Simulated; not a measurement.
Mulliken charges of C₂H₃NS, SMILES `CN=C=S` from ωB97M-V/def2-TZVPP (PBE0-D4/def2-TZVP geometry).

```tsv
atom	x (Å)	y (Å)	z (Å)	charge (e)
C1	0.091	0.980	-0.034	-0.183
N2	-0.292	-0.372	-0.146	-0.101
C3	-0.204	-1.537	0.015	0.085
S4	-0.162	-3.105	0.186	-0.203
H5	0.932	1.088	0.655	0.132
H6	-0.746	1.576	0.336	0.135
H7	0.382	1.370	-1.011	0.135
```

Question: By hand: the dipole of these point charges (1 e Å = 4.8032 D).

Answer: Σ q r = (0.102, 0.899, -0.020) e Å, of length 0.905 e Å = 4.35 D.

Question: How does the dipole of the full density compare? (Estimate.)

Answer: the program gave: (0.109, 0.744, -0.002) e Å, 3.61 D; the point charges give 1.20 times that, at 2° from its direction.

Point charges leave out the atoms' own dipoles, such as those of lone pairs, and Mulliken's split depends on the basis, so the two needn't agree.

Wall times of runs on this molecule (7 atoms): PBE0-D4/def2-TZVPP single point, 2.7 s; PBE0-D4/def2-TZVP vibrational analysis, 75 s. They ran on 2 threads of AMD EPYC 7R13. The hosts were shared with other jobs. The program was a development build.
